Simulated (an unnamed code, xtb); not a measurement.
System: lithium fluoride, LiF, net charge 0, singlet state. SMILES: [Li][F]

Atoms: Li1, F2. Bonds: Li1-F2.

Optimised bond lengths (Å) and angles (degrees) at several levels: GFN1-xTB with xtb; GFN2-xTB with xtb; SVWN5/def2-TZVP with the unnamed code; PBE/def2-TZVP with the unnamed code; B3LYP-D3(BJ)/def2-TZVP with the unnamed code; wB97X-V/def2-TZVP with the unnamed code; MP2/def2-TZVP with the unnamed code.

```json
[
 {"coordinate": "Li1-F2", "GFN1-xTB": "1.520", "GFN2-xTB": "1.521", "SVWN5/def2-TZVP": "1.551", "PBE/def2-TZVP": "1.572", "B3LYP-D3(BJ)/def2-TZVP": "1.562", "wB97X-V/def2-TZVP": "1.568", "MP2/def2-TZVP": "1.579"}
]
```
